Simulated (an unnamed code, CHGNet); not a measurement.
# Enthalpy of formation of chalcopyrite AgGaSe2 at several levels of theory

No measured value is used here.

**Question.** Put these levels in order of the enthalpy of formation that they give for chalcopyrite AgGaSe2, smallest first: CHGNet-r²SCAN (CHGNet), LDA (unnamed code), PBE (unnamed code).

**Answer.** CHGNet-r²SCAN (-0.546 eV/atom), PBE (-0.453 eV/atom), LDA (-0.394 eV/atom)

The reference for selenium, its trigonal form, relaxed to a cell well above its measured volume under PBE and to one well below it under LDA. Each level is taken at its own relaxed cell. The unnamed code's density-functional and Hartree–Fock values are scalar-relativistic unless marked +SOC, with PAW data made under PBE.

Machine-learned potentials (CHGNet-r²SCAN) are trained on DFT data, which may include these solids.
